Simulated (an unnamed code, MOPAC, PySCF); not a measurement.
Complex: CH2O (SMILES C=O) (first 4 atoms) with CH2O (SMILES C=O); geometry from B3LYP-D3(BJ)/def2-TZVP, rigid monomers moved along the line of their centres of mass till C1···O6 is 4.83 Å.
(charge 0, multiplicity 1):
```xyz
8

C      0.4344    -0.1544    -0.1398
O     -0.1445     0.8975    -0.2220
H     -0.1003    -1.1209    -0.1396
H      1.5356    -0.2159    -0.0809
C     -0.0267     0.3690     4.9953
O      0.5399    -0.6376     4.6610
H     -0.1908     0.6084     6.0616
H     -0.4049     1.0929     4.2518
```

Interaction energies are E(AB) − E(A) − E(B) at the monomers' geometry in the complex; basis-set methods are counterpoise corrected. Rows marked so take none.

Cores are frozen in the correlated methods. CBS(a, b) extrapolates the correlation energy as X⁻³ and adds the Hartree–Fock energy of set b. Rows in 3-21G, 6-311+G**, 6-31G* carry no dispersion term and start afresh at each structure (6-31G* with six Cartesian d functions). The state reached by PM6, PM7 isn't checked; PM7 holds dispersion and hydrogen-bond terms.

The values were computed with the unnamed code (Gaussian basis) for Hartree–Fock, density functionals and correlated methods; MOPAC for PM6, PM7 (differences of heats of formation); PySCF for 3-21G rows, 6-311+G** rows, 6-31G* rows, the dispersion terms. Each number belongs to the level named beside it.

Other levels give for the interaction energy: PBE/def2-TZVPPD -0.66; B3LYP/def2-TZVPPD -0.66; B3LYP-D3(BJ)/def2-TZVPPD -0.82; wB97M-V/def2-TZVPPD -0.85; MP2/CBS(aug-cc-pVDZ, aug-cc-pVTZ) + ΔCCSD(T)/aug-cc-pVDZ -0.81 kcal/mol.

Common cheap choices:

```csv
level,interaction energy (kcal/mol),"less -0.81 (MP2/CBS(aug-cc-pVDZ, aug-cc-pVTZ) + ΔCCSD(T)/aug-cc-pVDZ)"
PM6,-0.88,-0.07
PM7,-1.08,-0.27
HF/6-31G* (no counterpoise),-0.90,-0.09
B3LYP/3-21G (no counterpoise),-0.46,0.35
B3LYP/6-31G*,-0.55,0.27
B3LYP/6-31G* (no counterpoise),-0.56,0.25
B3LYP/6-311+G** (no counterpoise),-0.73,0.09
M06-2X/6-31G* (no counterpoise),-0.65,0.16
```

The unnamed code is a first-principles code.
